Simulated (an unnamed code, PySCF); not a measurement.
Molecule: sum formula H₃BNO₂, net charge 0, doublet state. It need not be the lowest isomer of its formula. SMILES: [NH]B(O)O
Geometry from a B3LYP-D3(BJ)/def2-TZVP (unnamed code) optimisation:
```
B
O 1 1.3718
H 2 0.9613 1 116.06
O 1 1.3718 2 125.35 3 1.37
H 4 0.9613 1 116.06 2 -1.37
N 1 1.4519 2 117.26 3 -174.58
H 6 1.0194 1 116.39 2 -91.86
```
Charge 0, spin multiplicity 2.


Quantity: enthalpy of formation at 298 K (from the atomisation energy, B3LYP-D3(BJ)/def2-TZVP harmonic zero-point and thermal terms from PySCF, and the atoms' enthalpies of formation in the G2/97 table, which holds older values for B and Si; no spin-orbit terms, and no core term in the frozen-core levels), in kcal/mol. Valence correlation only, unless marked. Open shells are spin-unrestricted. Spin-orbit coupling is left out. No relativistic terms. The coupled-cluster limit lacks core correlation, which all-electron functionals hold. CBS marks a two-point X^-3 extrapolation of the correlation energy; Hartree-Fock from the larger set.

| level | program | enthalpy of formation at 298 K (kcal/mol) |
|---|---|---|
| B97M-V/def2-TZVPD | unnamed code | -117.3 |

Problem. What does CCSD(T)/CBS(aug-cc-pVTZ,aug-cc-pVQZ) (unnamed code) give?

Solution. -116.0 kcal/mol
